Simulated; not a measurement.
This script makes vertical energies of changing the electron count of C3H2F2, SMILES C#CC(F)F with the Python package of the program (0.2.0).

The script, `run_ip.py`:
```python
import logging
import sys

import dft as az

logging.basicConfig(stream=sys.stdout, format="%(levelname)s %(message)s")
log = logging.getLogger("c3h2f2")
log.setLevel(logging.INFO)


def energy_of(molecule, charge=0, unpaired=0):
    calc = molecule.calculation().basis(gaussian="6-31G*").functional("PBE")
    if charge:
        calc = calc.charge(charge)
    if unpaired:
        calc = calc.spin("collinear", total=unpaired)
    report = calc.run(threads=1).report
    if report["published_state_doubts"]:
        print("  doubts:", report["published_state_doubts"])
    return report["free_energy_ev"]


def main() -> None:
    c3h2f2 = (
        az.Crystal.molecule()
        .atom("C", (1.72, 0.0948, 0.1697))
        .atom("C", (0.5224, 0.0427, 0.0847))
        .atom("C", (-0.9332, -0.0211, -0.0199))
        .atom("F", (-1.3099, -1.3044, -0.2495))
        .atom("F", (-1.3372, 0.7031, -1.0941))
        .atom("H", (2.7829, 0.1376, 0.2369))
        .atom("H", (-1.4451, 0.3473, 0.8723))
    )

    parent = energy_of(c3h2f2, 0, 0)
    cation = energy_of(c3h2f2, 1, 1)
    log.info(f"E(N)   = {parent:.5f} eV")
    log.info(f"E(N-1) = {cation:.5f} eV  (1 unpaired)")
    log.info(f"vertical ionisation energy {cation - parent:.3f} eV")


if __name__ == "__main__":
    main()
```

What does it cost to change the electron count at this fixed geometry?

At this unrelaxed geometry removing an electron costs 10.99 eV.

The run itself:

Running `python run_ip.py` prints:
```text
INFO E(N)   = -8565.35638 eV
INFO E(N-1) = -8554.36653 eV  (1 unpaired)
INFO vertical ionisation energy 10.990 eV
```

Notes:
- Total energies depend on the basis set; only differences at equal settings carry meaning.
- The geometry is a force-field or estimated start, not a minimum of this method, and the basis set is short of its limit. All parts are taken at fixed geometry, without zero-point energy. At an unrelaxed start these energies can be a whole eV from those at the minimum, and a small affinity can change sign.
- Run time: 24 s on 1 thread of Arm Neoverse V1, on a shared host, peak memory 0.22 GiB.

(Lines on the test bed's own set-up are left out of the output.)
